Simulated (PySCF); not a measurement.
Compound: C3H6NP.
Geometry (GFN2-xTB, Å), atoms numbered from 1 in this order:
```
atom  x, y, z in Å
C1    -1.149    0.504    0.396
N2     0.083    0.129   -0.252
C3     0.691   -1.105    0.180
C4     0.745    0.984   -0.991
P5     1.512    1.980   -1.919
H6    -1.002    0.640    1.474
H7    -1.899   -0.278    0.245
H8    -1.515    1.435   -0.031
H9     0.950   -1.066    1.244
H10    1.596   -1.286   -0.397
H11   -0.004   -1.935    0.024
```

Level of theory: TDDFT CAM-B3LYP/def2-SVPD, vertical, gas phase, core orbitals frozen in the response (PySCF).

Transition dipole moments from the ground state, in atomic units and in the frame of the coordinates above (overall signs are arbitrary), for the states with f of 0.002 or more among the lowest 8:

| state | E (eV) | μx | μy | μz |
| --- | --- | --- | --- | --- |
| S2 | 4.611 | -0.185 | -0.259 | 0.357 |
| S3 | 5.223 | -0.238 | -0.205 | -0.504 |
| S5 | 6.413 | -0.114 | -0.121 | -0.072 |
| S7 | 6.873 | 0.449 | -0.363 | -0.069 |
| S8 | 7.003 | 1.085 | 1.444 | -1.458 |

**Question.** Work out the oscillator strengths.

**Answer.** f = (2/3) ΔE |μ|² with ΔE in hartree (27.2114 eV).

| state | \|μ\|² (au) | \|μ\| (D) | f |
| --- | --- | --- | --- |
| S2 | 0.229 | 1.22 | 0.026 |
| S3 | 0.353 | 1.51 | 0.045 |
| S5 | 0.033 | 0.46 | 0.005 |
| S7 | 0.338 | 1.48 | 0.057 |
| S8 | 5.391 | 5.90 | 0.925 |

**Question.** Label these states by symmetry in Cs.

**Answer.** From a totally symmetric ground state, an allowed state transforms like the component of the dipole operator along its μ. Polarised normal to the mirror plane, so A″: S7. Polarised in the mirror plane, so A′: S2, S3, S5 and S8.

**Question.** What angle do the transition dipoles of S2 and S3 make?

**Answer.** |cos θ| = |μa·μb| / (|μa| |μb|) = 0.29, so θ ≈ 73° (taken between 0 and 90°, since the signs are arbitrary).

**Question.** How is the summed strength of these states shared among x, y and z?

**Answer.** (2/3) Σ ΔE μα² gives 0.249 for x, 0.395 for y and 0.413 for z, 1.058 in all.

**Question.** What peak molar absorption coefficient would the strongest computed level give as a lone Gaussian band 0.4 eV wide at half height?

**Answer.** ε(max) = 2.175×10⁸ f / FWHM, with the width in cm⁻¹. S8: 2.175×10⁸ × 0.9249 / 3226 ≈ 62000 L mol⁻¹ cm⁻¹.

The TDDFT CAM-B3LYP/def2-SVPD run behind this (11 atoms in its input) took 15 s on one thread of Arm Neoverse V1, with a peak memory of 0.67 GiB. The host was shared with other jobs, which can slow a run.
